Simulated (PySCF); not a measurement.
A side-by-side comparison of computed properties.

First species: 1,2-dichloropropane, C3H6Cl2.
SMILES: `C[C@@H](Cl)CCl`

Second species: 1,1-dichloropropane, C3H6Cl2.
SMILES: `CCC(Cl)Cl`

Levels: CAM-B3LYP/aug-cc-pVTZ for dipole moment, HOMO energy, LUMO energy, HOMO–LUMO gap, static isotropic polarisability and electronic spatial extent ⟨r²⟩ about the centre of nuclear charge; TDDFT CAM-B3LYP/aug-cc-pVTZ for lowest singlet excitation; TDA CAM-B3LYP/aug-cc-pVTZ for lowest triplet excitation (Tamm–Dancoff); PBE0-D3(BJ)/def2-TZVP for rotational constant A and rotational constant C. Geometries: PBE0-D3(BJ)/def2-TZVP. Each species is one conformer at its optimised geometry, gas phase, non-relativistic unless stated. Electronic properties by PySCF.

The conformers computed, where there is a choice (atom-mapped SMILES and torsion angles):
- `[CH3:1][C@@H:2]([Cl:3])[CH2:4][Cl:5]`: C1–C2–C4–Cl5 66°
- `[CH3:1][CH2:2][CH:3]([Cl:4])[Cl:5]`: C1–C2–C3–Cl4 64°

Question: Which has the higher rotational constant A?

Answer: The first: 6.901 GHz against 3.704 GHz, a difference of 3.197 GHz.

Question: Which has the higher LUMO energy?

Answer: The first: 0.26 eV against 0.19 eV, a difference of 0.07 eV.

Question: Which of the two has the higher T1 energy, and by how much?

Answer: The first: 6.57 eV against 6.34 eV, a difference of 0.23 eV.

Question: Which has the higher dipole moment?

Answer: The second: 2.25 D against 0.56 D, a difference of 1.69 D.

Question: Which of the two has the higher S1 energy, and by how much?

Answer: The first: 7.25 eV against 7.03 eV, a difference of 0.22 eV.

Question: Which of the two has the higher rotational constant C, and by how much?

Answer: The second: 1.509 GHz against 1.273 GHz, a difference of 0.236 GHz.

Question: Which of the two has the higher ⟨r²⟩, and by how much?

Answer: The first: 856 bohr² against 772 bohr², a difference of 84 bohr².

On the first: The principal polarisabilities are 55.6, 62.6 and 83.6 au; their mean is the isotropic value. The vertical singlet–triplet gap S1 − T1 is 0.68 eV (TDDFT singlet less Tamm–Dancoff triplet). Isolated species at its PBE0-D3(BJ)/def2-TZVP geometry (one conformer only).

On the second: In atomic units the dipole is 0.88 e·bohr (1 au = 2.5417 D). The vertical singlet–triplet gap S1 − T1 is 0.69 eV (TDDFT singlet less Tamm–Dancoff triplet). Geometry: PBE0-D3(BJ)/def2-TZVP, one conformer, isolated molecule.

Wall time of the runs with 11 atoms in the input: TDDFT CAM-B3LYP/aug-cc-pVTZ (2 runs), 40 to 78 s each; PBE0-D3(BJ)/def2-TZVP geometry optimisation (2 runs), 64 s to 2.4 min each. They ran on one thread of AMD EPYC 9R45 or Arm Neoverse V1. The times give a sense of scale, and aren't a controlled comparison. The hosts were shared with other jobs.
